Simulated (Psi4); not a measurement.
# CH3AlO (SMILES [CH3][Al]=[O]) at HF/3-21G

Aim: the vertical electron affinity of CH3AlO at HF/3-21G, from 2 runs. 

The calculation is run with Psi4 1.11.

1 further run of the same task is left out (set aside as unsound or not needed).

**1. Starting point**

CH3AlO has 6 atoms, charge 0, and is taken as a singlet. SMILES: `[CH3][Al]=[O]`. Geometry: relaxed at PBE0-D4/def2-TZVP.

Bond lengths: C1–Al2 1.935 Å, Al2–O3 1.596 Å, C1–H4 1.092 Å, C1–H5 1.092 Å, C1–H6 1.092 Å. Angles: C1–Al2–O3 180.0°, Al2–C1–H4 110.5°, Al2–C1–H5 110.5°, Al2–C1–H6 110.5°, H4–C1–H5 108.4°, H4–C1–H6 108.4°, H5–C1–H6 108.4°.

**2. Energy and forces at HF/3-21G**

job.inp

```
memory 1600 MB

molecule {
  0 1
  C     -0.77951203     0.94146156    -0.59601962
  Al     1.31657219    -1.59001556     1.00627916
  O      3.04567160    -3.67797396     2.32833156
  H      0.12321014     2.79509391    -0.49869872
  H     -2.61462507     1.05994738     0.34166248
  H     -1.09112786     0.47129770    -2.58155486
  units bohr
  symmetry c1
}

set basis 3-21G
set reference rhf
set puream true
set e_convergence 1e-09
set d_convergence 1e-08
set scf_type pk

result, w = gradient("scf", return_wfn=True)
oeprop(w, "LOWDIN_CHARGES", "MAYER_INDICES", "DIPOLE", title="SCF")
print_variables()
```

The run is started by

```console
$ psi4 -n 1 job.inp job.out
```

job.out:

```text
[...]
  Running in c1 symmetry.
[...]
  Nuclear repulsion =   83.909553097971084
[...]
  Multiplicity = 1
[...]
  Nalpha       = 15
  Nbeta        = 15
[...]
    Number of basis functions: 37
[...]
   @RHF iter   1:  -354.15577063225840   -9.80225e-01   1.91672e-02 ADIIS/DIIS
[...]
   @RHF iter  12:  -354.40898890110572   -4.54747e-13   2.62871e-09 DIIS
[...]
    Orbital Energies [Eh]
    ---------------------
    Doubly Occupied:
       1A    -58.054074     2A    -20.355590     3A    -11.187945
       4A     -4.871284     5A     -3.174124     6A     -3.174014
       7A     -3.174014     8A     -1.152024     9A     -0.966101
      10A     -0.586329    11A     -0.586298    12A     -0.510258
      13A     -0.414866    14A     -0.374500    15A     -0.374499
[...]
  @RHF Final Energy:  -354.40898890110572
   => Energetics <=
    Nuclear Repulsion Energy =             83.9095530979710844
    One-Electron Energy =                -658.7252447712842240
    Two-Electron Energy =                 220.4067027722074670
    Total Energy =                       -354.4089889011056584
[...]
  -Total Gradient:
     Atom            X                  Y                   Z
    ------   -----------------  -----------------  -----------------
       1        0.006191870809    -0.007409810007     0.004681612758
       2        0.001115945783    -0.001350909855     0.000853222571
       3       -0.005660892340     0.006837244804    -0.004327583440
       4        0.002754326927     0.004020426777     0.000632114830
       5       -0.004120057355    -0.000308380239     0.002744812203
       6       -0.000281193825    -0.001788571480    -0.004584178923
[...]
 Multipole Moments:
 ------------------------------------------------------------------------------------
     Multipole            Electronic (a.u.)      Nuclear  (a.u.)        Total (a.u.)
 ------------------------------------------------------------------------------------
 L = 1.  Multiply by 2.5417464519 to convert [e a0] to [Debye]
 Dipole X            :          2.3878518           -3.6445458           -1.2566940
 Dipole Y            :         -2.8838369            4.4012802            1.5174433
 Dipole Z            :          1.8250007           -2.7858595           -0.9608588
 Magnitude           :                                                    2.1920684
[...]
```

Run time: 1.4 s. Hardware: 1 thread of Intel Xeon 6975P-C (Granite Rapids), shared host; peak memory 0.18 GiB.

**3. The doublet anion: the energy at UHF/3-21G**

calc.py

```python
import psi4

psi4.set_memory('1600 MB')
psi4.set_num_threads(1)
psi4.core.set_output_file('ch3alo.out', False)

geom = psi4.geometry("""
-1 2
C     -0.77951203     0.94146156    -0.59601962
Al     1.31657219    -1.59001556     1.00627916
O      3.04567160    -3.67797396     2.32833156
H      0.12321014     2.79509391    -0.49869872
H     -2.61462507     1.05994738     0.34166248
H     -1.09112786     0.47129770    -2.58155486
units bohr
symmetry c1
no_reorient
no_com
""")

psi4.set_options({
    'reference': 'uhf',
    'puream': True,
    'e_convergence': 1e-09,
    'd_convergence': 1e-08,
    'scf_type': 'pk',
    'maxiter': 200,
})

E, wfn = psi4.energy('hf/3-21G', return_wfn=True)
psi4.oeprop(wfn, 'LOWDIN_CHARGES', 'MULLIKEN_CHARGES', 'WIBERG_LOWDIN_INDICES')
print(f'hf/3-21G energy: {E:.10f} Eh')
```

The run is started by

```console
$ python calc.py
```

ch3alo.out:

```text
[...]
  Running in c1 symmetry.
[...]
  Nuclear repulsion =   83.909553097971084
[...]
  Multiplicity = 2
[...]
  Nalpha       = 16
  Nbeta        = 15
[...]
    Number of basis functions: 37
[...]
   @UHF iter   1:  -354.05777612616822   -8.82231e-01   2.07659e-02 DIIS/ADIIS
[...]
   @UHF iter  23:  -354.36564820217012    1.28466e-11   7.59558e-09 DIIS
[...]
   @S^2 Observed:                1.094825561E+00
[...]
    Orbital Energies [Eh]
    ---------------------
    Alpha Occupied:
       1A    -57.806655     2A    -20.165645     3A    -10.948611
       4A     -4.621868     5A     -2.924561     6A     -2.924561
       7A     -2.923483     8A     -0.925912     9A     -0.753837
      10A     -0.368973    11A     -0.368943    12A     -0.308570
      13A     -0.245070    14A     -0.110149    15A     -0.110137
      16A      0.018053
    Alpha Virtual:
      17A      0.299490    18A      0.299499    19A      0.396068
      20A      0.482156    21A      0.482168    22A      0.544541
      23A      0.606075    24A      0.606084    25A      0.613292
[...]
  @UHF Final Energy:  -354.36564820217012
   => Energetics <=
    Nuclear Repulsion Energy =             83.9095530979710844
    One-Electron Energy =                -665.2485582560963167
    Two-Electron Energy =                 226.9733569559551256
    Total Energy =                       -354.3656482021701208
  UHF NO Occupations:
  HONO-2 :   14  A 1.9112137
  HONO-1 :   15  A 1.9111941
[...]
 Multipole Moments:
 ------------------------------------------------------------------------------------
     Multipole            Electronic (a.u.)      Nuclear  (a.u.)        Total (a.u.)
 ------------------------------------------------------------------------------------
 L = 1.  Multiply by 2.5417464519 to convert [e a0] to [Debye]
 Dipole X            :        -35.1628360           33.2211963           -1.9416397
 Dipole Y            :         42.4640937          -40.1188856            2.3452081
 Dipole Z            :        -26.8774264           25.3935727           -1.4838536
 Magnitude           :                                                    3.3870027
[...]
  Mulliken Charges: (a.u.)
   Center  Symbol    Alpha    Beta     Spin     Total
       1     C     3.56272  3.40803  0.15469 -0.97074
       2    AL     7.19675  5.62284  1.57391  0.18041
       3     O     3.99949  4.69856 -0.69907 -0.69806
       4     H     0.41368  0.42352 -0.00984  0.16280
       5     H     0.41369  0.42353 -0.00984  0.16277
       6     H     0.41367  0.42352 -0.00985  0.16282
   Total alpha = 16.00000, Total beta = 15.00000, Total charge = -1.00000
  Lowdin Charges: (a.u.)
   Center  Symbol    Alpha    Beta     Spin     Total
[...]
```

Standard output:

```text
hf/3-21G energy: -354.3656482022 Eh
```

It took 1.3 s on 1 thread of Intel Xeon 6975P-C (Granite Rapids), shared host; peak memory 0.18 GiB.

**4. Summary of results**

Level: HF/3-21G.

```
                                         quantity          value
                     singlet CH3AlO: total energy  -354.40899 Eh
                    singlet CH3AlO: dipole moment         5.57 D
                      singlet CH3AlO: HOMO energy      -10.19 eV
                      singlet CH3AlO: LUMO energy        1.79 eV
                    singlet CH3AlO: HOMO–LUMO gap       11.98 eV
         singlet CH3AlO: largest force on an atom     0.552 eV/Å
                      doublet anion: total energy  -354.36565 Eh
doublet anion: HOMO energy (highest over α and β)        0.49 eV
 doublet anion: LUMO energy (lowest over α and β)        8.15 eV
                              doublet anion: ⟨S²⟩          1.095
vertical electron affinity (to the doublet anion)      -1.179 eV
```

In words: The anion lies 1.18 eV (27 kcal/mol) above the neutral: the electron isn't bound at this level, and such a value depends on the basis. Without diffuse functions anions come out too high. Hartree–Fock misses the correlation that binds many anions. The largest force (singlet CH3AlO) is 0.55 eV/Å: the shape isn't a stationary point for this species at this level. ⟨S²⟩ (doublet anion) is 1.09 where a pure doublet has 0.75: the reference is spin-contaminated. The HOMO (doublet anion) lies at positive energy, 0.49 eV: the electron is unbound at this level or held by a compact basis; values depend on the basis.
